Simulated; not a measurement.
Input:

Input:
```yaml
crystal:
  periodic: [false, false, false]
  atoms:
    - {symbol: C, position_ang: [-0.00000000, -0.00000000, -0.62581248]}
    - {symbol: N, position_ang: [0.00000000, 0.00000000, 0.53641070]}
basis:
  gaussian:
    orbitals: aug-cc-pVDZ
total_charge: 1
magnetization: {spin_polarized: true, initial_magnetization: 2}
correlation: {method: ccsd_t, electrons: outside_noble_gas}
```

**Question.** Predict the final energy.

**Answer.** -91.98458 Eh (CCSD(T)/aug-cc-pVDZ). The basis has 46 functions.

The determinant is spin-contaminated: <S^2> is 2.13 against 2.00 for a pure state.
